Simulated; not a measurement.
## Zinc-blende CuCl, enthalpy of formation

Reference value: -0.711 eV/atom (measured, 298 K, copied from a table, unchecked, not corrected to a static lattice; as tabulated in the CRC Handbook).

Task: What do LDA, PBE, PBEsol, PBE-D3(BJ), PBE-D4, rVV10, HSE06 give, and how far is each from the reference?

Result: 
```csv
level (code),value (eV/atom),difference (eV/atom)
LDA,-0.542,+0.169
PBE,-0.407,+0.304
PBEsol,-0.416,+0.295
PBE-D3(BJ),-0.388,+0.323
PBE-D4,-0.408,+0.303
rVV10,-0.530,+0.181
HSE06,-0.656,+0.055
```

Of these levels HSE06 (+0.055 eV/atom) comes nearest. Farthest off: PBE-D3(BJ) (+0.323 eV/atom). Of these only HSE06 lands within 0.1 eV/atom. All 7 levels lie above the reference.

The reference has no zero-point or thermal correction, while the calculations are for a static lattice, so the differences are not the levels' errors alone.  HSE06: hybrids on metals are sensitive to the k mesh and can open a false gap. Each level is taken at its own relaxed cell. The program's density-functional and Hartree–Fock values are scalar-relativistic unless marked +SOC, with PAW data made under PBE.

Differences are worked out from the printed values.

The program is a code for electronic structure.
